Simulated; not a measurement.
Born–Oppenheimer molecular dynamics of CO + H2S (5 atoms, charge 0, multiplicity 1). It starts from a relaxed structure.

Computed with an electronic-structure code, RKS PBE-D4/cc-pVDZ.

* ensemble: NVT, Nosé–Hoover chain
* time step: 1 fs
* steps asked: 166
* set temperature: 300 K
* thermostat: time constant 3 fs, chain length 1
* seed: 984926

Frames 5 fs apart, positions in Å, forces in eV/Å.

Velocities at 80 fs (Å/ps):

```
S 0.49 1.07 -3.00
H -6.64 -6.03 7.08
H 5.46 -9.16 -10.30
C -0.65 -3.62 7.98
O -0.41 1.53 0.21
```

```xyz
5
Properties=species:S:1:pos:R:3:forces:R:3 time_fs=80 energy_less_start_eV=0.125 T=221
S 0.555 0.226 -2.222 0.20 0.31 0.57
H -0.668 -0.239 -1.873 -0.33 -0.20 -0.08
H 0.679 0.728 -0.935 0.13 -0.13 -0.46
C 0.001 -0.499 2.275 0.53 -1.77 -2.28
O -0.203 0.192 3.135 -0.53 1.79 2.26
5
Properties=species:S:1:pos:R:3:forces:R:3 time_fs=85 energy_less_start_eV=0.104 T=348
S 0.556 0.232 -2.237 -0.78 -0.49 -0.38
H -0.689 -0.274 -1.861 0.57 0.19 -0.28
H 0.729 0.686 -0.990 0.21 0.28 0.68
C 0.002 -0.534 2.296 -0.16 0.58 0.60
O -0.208 0.212 3.151 0.16 -0.57 -0.63
5
Properties=species:S:1:pos:R:3:forces:R:3 time_fs=90 energy_less_start_eV=0.132 T=269
S 0.554 0.235 -2.254 0.79 0.50 0.36
H -0.627 -0.287 -1.898 -0.60 -0.26 0.25
H 0.820 0.681 -0.959 -0.19 -0.26 -0.59
C 0.002 -0.564 2.327 -0.47 1.76 1.80
O -0.213 0.228 3.162 0.47 -1.75 -1.83
5
Properties=species:S:1:pos:R:3:forces:R:3 time_fs=95 energy_less_start_eV=0.122 T=244
S 0.555 0.241 -2.269 -0.32 -0.22 -0.35
H -0.646 -0.333 -1.895 0.39 0.21 0.05
H 0.877 0.635 -1.013 -0.08 0.00 0.33
C -0.006 -0.567 2.383 0.51 -1.92 -1.93
O -0.212 0.224 3.154 -0.51 1.93 1.90
5
Properties=species:S:1:pos:R:3:forces:R:3 time_fs=100 energy_less_start_eV=0.083 T=421
S 0.555 0.246 -2.285 0.05 0.03 -0.10
H -0.605 -0.345 -1.874 0.00 0.00 0.07
H 0.911 0.583 -1.011 -0.05 -0.04 0.05
C -0.006 -0.598 2.410 -0.05 0.24 0.16
O -0.217 0.241 3.165 0.06 -0.23 -0.19
5
Properties=species:S:1:pos:R:3:forces:R:3 time_fs=105 energy_less_start_eV=0.131 T=264
S 0.555 0.251 -2.304 0.31 0.20 0.51
H -0.561 -0.357 -1.834 -0.28 -0.16 -0.01
H 0.934 0.522 -0.998 -0.03 -0.05 -0.48
C -0.006 -0.627 2.438 -0.51 2.11 1.71
O -0.222 0.258 3.177 0.51 -2.10 -1.74
5
Properties=species:S:1:pos:R:3:forces:R:3 time_fs=110 energy_less_start_eV=0.137 T=248
S 0.557 0.257 -2.319 -0.82 -0.46 -0.17
H -0.562 -0.396 -1.804 0.44 0.26 -0.41
H 0.962 0.455 -1.057 0.38 0.19 0.61
C -0.014 -0.625 2.494 0.47 -1.99 -1.58
O -0.220 0.251 3.169 -0.47 2.00 1.56
5
Properties=species:S:1:pos:R:3:forces:R:3 time_fs=115 energy_less_start_eV=0.108 T=358
S 0.555 0.261 -2.335 0.82 0.44 0.49
H -0.502 -0.400 -1.849 -0.63 -0.39 0.21
H 1.053 0.420 -1.039 -0.19 -0.05 -0.67
C -0.016 -0.651 2.526 0.05 -0.20 -0.18
O -0.224 0.265 3.177 -0.05 0.21 0.16
5
Properties=species:S:1:pos:R:3:forces:R:3 time_fs=120 energy_less_start_eV=0.135 T=239
S 0.556 0.267 -2.347 -0.45 -0.22 -0.23
H -0.526 -0.456 -1.872 0.41 0.25 -0.06
H 1.118 0.380 -1.121 0.04 -0.04 0.31
C -0.016 -0.681 2.553 -0.51 2.33 1.50
O -0.229 0.282 3.188 0.51 -2.32 -1.52
5
Properties=species:S:1:pos:R:3:forces:R:3 time_fs=125 energy_less_start_eV=0.114 T=351
S 0.555 0.272 -2.362 0.02 0.09 -0.25
H -0.488 -0.478 -1.898 0.07 0.00 0.15
H 1.188 0.326 -1.156 -0.09 -0.09 0.12
C -0.024 -0.675 2.606 0.41 -1.88 -1.18
O -0.228 0.272 3.182 -0.41 1.89 1.16
5
Properties=species:S:1:pos:R:3:forces:R:3 time_fs=130 energy_less_start_eV=0.100 T=382
S 0.554 0.277 -2.378 0.51 0.21 0.31
H -0.437 -0.503 -1.890 -0.23 -0.20 0.15
H 1.234 0.254 -1.168 -0.28 -0.02 -0.44
C -0.027 -0.696 2.641 0.15 -0.71 -0.43
O -0.231 0.283 3.187 -0.15 0.72 0.41
5
Properties=species:S:1:pos:R:3:forces:R:3 time_fs=135 energy_less_start_eV=0.151 T=179
S 0.556 0.284 -2.392 -0.77 -0.40 -0.15
H -0.421 -0.554 -1.861 0.34 0.36 -0.34
H 1.238 0.180 -1.240 0.43 0.03 0.51
C -0.027 -0.726 2.668 -0.51 2.54 1.28
O -0.235 0.301 3.198 0.51 -2.54 -1.30
```

Of the whole run (166 fs, mean temperature of the second half 298 K): The conserved energy stayed within 0.59 meV per atom of its start (net change 0.5 meV per atom), so the integration is sound. A run of 0.17 ps of so small a system gives no equilibrium averages.

The run took 71 s on 1 thread of AMD EPYC 7B13 (Zen 3), with other jobs on the host, peak memory 0.1 GiB.
